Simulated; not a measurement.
# Molecular dynamics of H₅NOSi

Input file:

```yaml
crystal:
  periodic: [false, false, false]
  atoms:
    - { symbol: Si, position_ang: [-0.4333, 0.3121, 0.6437] }
    - { symbol: O, position_ang: [0.0136, 0.4091, -1.3717] }
    - { symbol: "N", position_ang: [0.854, -0.7231, 0.5154] }
    - { symbol: H, position_ang: [0.8589, -0.3435, -0.773] }
    - { symbol: H, position_ang: [-0.4188, 1.7171, 1.0384] }
    - { symbol: H, position_ang: [-1.8039, -0.2061, 0.66] }
    - { symbol: H, position_ang: [-0.5777, -0.1068, -1.9173] }
    - { symbol: H, position_ang: [1.5072, -1.0588, 1.2044] }
magnetization:
  spin_polarized: true
basis:
  gaussian: { orbitals: STO-3G }
hamiltonian:
  xc: pbe
  dispersion: d4
md:
  timestep: 0.5
  n_steps: 150
  ensemble: nve
  temperature: 300.0
  initial_velocities: maxwell_boltzmann
  seed: 608670
```

Run as:

```bash
$ dft run input.yaml --threads 1 --pin off --max-ram 2048MiB --backend cpu --events-out ev --progress --plain --runs-dir out
```

It starts from a rough guess of a transition structure, not a stationary point.

Output, in part (step lines, the closing report, with atoms numbered from 0):

```
md step     0: t =     0.00 fs  T =   300.0 K  F+E_penalty+E_count = -11345.12691532 eV  E_kin = 0.232668 eV  conserved = -11344.89424732 eV  (25 SCF iters)
md step     1: t =     0.50 fs  T =   394.3 K  F+E_penalty+E_count = -11345.20246467 eV  E_kin = 0.305800 eV  conserved = -11344.89666457 eV  (26 SCF iters)
md step     2: t =     1.00 fs  T =   518.9 K  F+E_penalty+E_count = -11345.30143133 eV  E_kin = 0.402425 eV  conserved = -11344.89900633 eV  (27 SCF iters)
[... lines left out ...]
Total energy: -11346.31627348 eV, -416.9694322411 hartree
Atom 0 at    -0.112542     0.149487     0.219511 Å, force    -4.932833     2.465256    -0.395464 eV/Å
Atom 1 at    -0.616628     0.935688    -1.318009 Å, force     2.933569     2.190516     3.035723 eV/Å
Atom 2 at     0.850439    -0.942136     1.208090 Å, force     3.165223     0.028746    -0.237420 eV/Å
Atom 3 at     1.393190    -1.376490     0.382379 Å, force     0.455873    -1.141462     0.549155 eV/Å
Atom 4 at    -0.119041     1.456419     0.867146 Å, force     0.181883    -0.255969     0.757325 eV/Å
Atom 5 at    -1.336250    -0.700672     0.490636 Å, force     0.317150     0.905362    -0.592017 eV/Å
Atom 6 at    -0.925477     0.160545    -1.781962 Å, force    -1.741720    -3.720707    -2.939733 eV/Å
Atom 7 at     1.668772    -0.321497     1.595415 Å, force    -0.379143    -0.471741    -0.177569 eV/Å
Dipole moment:     0.384204    -0.154943    -0.290730 e Å
```

The steps, from the saved trajectory:

```tsv
time (fs)	T (K)	potential energy less start (eV)	conserved less start (meV/atom)
0	300	0.000	0.00
2.5	731	-0.338	-0.50
5	1067	-0.597	-0.31
7.5	1890	-1.241	-0.96
10	2099	-1.399	-0.50
12.5	2216	-1.490	-0.47
15	2136	-1.429	-0.60
17.5	2014	-1.337	-0.98
20	1721	-1.108	-0.75
22.5	1590	-1.002	-0.17
25	2418	-1.648	-0.62
27.5	2771	-1.919	-0.30
30	2882	-2.010	-0.96
32.5	2443	-1.663	-0.21
35	2771	-1.924	-0.92
37.5	2193	-1.469	-0.09
40	1777	-1.151	-0.66
42.5	1232	-0.723	-0.05
45	1881	-1.235	-1.04
47.5	1836	-1.192	-0.15
50	2065	-1.375	-0.78
52.5	1693	-1.082	-0.23
55	1906	-1.255	-1.13
57.5	1270	-0.753	-0.13
60	1292	-0.775	-0.66
62.5	1051	-0.584	-0.19
65	1485	-0.925	-0.74
67.5	1575	-0.994	-0.55
70	1636	-1.040	-0.46
72.5	1792	-1.162	-0.55
75	1829	-1.189	-0.47
```

The run went to its last step. The conserved energy stayed within 1.4 meV per atom of its start (net change -0.47 meV per atom), so the integration is sound. The kinetic energy rose, since the run started high on the potential surface and went downhill. A run of 0.075 ps of so small a system gives no equilibrium averages. The orbitals were unrestricted but ended closed-shell. Limits of this set-up: minimal basis.

The planned step would form O2–H4 and break Si1–O2, N3–H4. These pairs go: O2–H4 1.28 → 3.50 Å, Si1–O2 2.07 → 1.80 Å, N3–H4 1.34 → 1.08 Å. In the last frame they stand as before the step (other bonds may differ from the relaxed reactants and products). It ends as one piece, H5NOSi. Pairs count as bonded within 1.25 times the sum of covalent radii (0.12 Å more for H–H).

Last frame:

```xyz
8
Properties=species:S:1:pos:R:3
Si -0.113 0.149 0.220
O -0.617 0.936 -1.318
N 0.850 -0.942 1.208
H 1.393 -1.377 0.382
H -0.119 1.456 0.867
H -1.336 -0.701 0.491
H -0.925 0.161 -1.782
H 1.669 -0.322 1.595
```

The run took 2.4 min on 1 thread of Intel(R) Xeon(R) 6975P-C (Granite Rapids) (shared host), peak memory 0.11 GiB.
